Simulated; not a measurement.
Input (B97M-V/def2-TZVPD):

Input:
```yaml
crystal:
  periodic: [false, false, false]
  atoms:
    - {symbol: Si, position_ang: [-0.00000000, -0.00000000, -1.13393692]}
    - {symbol: Si, position_ang: [0.00000000, 0.00000000, 1.13393692]}
basis:
  gaussian:
    orbitals: def2-TZVPD
hamiltonian:
  xc: {name: B97M-V}
magnetization: {spin_polarized: true, initial_magnetization: 2}
output: {forces: true}
```

Output:

```
Functional definition: B97M-V
integrals: 0.03 GiB planned
550 factors; their error is unknown
mean field: 0.32 GiB planned
mean field evaluation 1: about -15747.2311 eV, gradient 7.6e0 eV
mean field evaluation 2: about -15747.4684 eV, gradient 6.1e0 eV
mean field evaluation 4: about -15747.7590 eV, gradient 1.6e-1 eV
mean field evaluation 8: about -15747.7554 eV, gradient 9.0e-4 eV
mean field evaluation 16: about -15747.7554 eV, gradient 1.2e-4 eV
mean field evaluation 32: about -15747.4647 eV, gradient 1.6e-4 eV
mean field -15747.75539179 eV, -578.7193364363 hartree, gradient 2.9e-6 eV, S^2 2.008361; 5 other end points of the search recorded, 0 dependent functions left out
the calculation of the forces begins
reference -15747.75543872 eV, -578.7193381609 hartree; 15, 13 occupied and 71, 73 virtual orbitals, 550 factors
Total energy: -15747.75543872 eV, -578.7193381609 hartree
Atom 0 at    -0.000000    -0.000000    -1.133937 Å, force     0.000000    -0.000000     0.147859 eV/Å
Atom 1 at     0.000000     0.000000     1.133937 Å, force     0.000000     0.000000    -0.147859 eV/Å
Dipole moment:     0.000000    -0.000000     0.000000 e Å
```
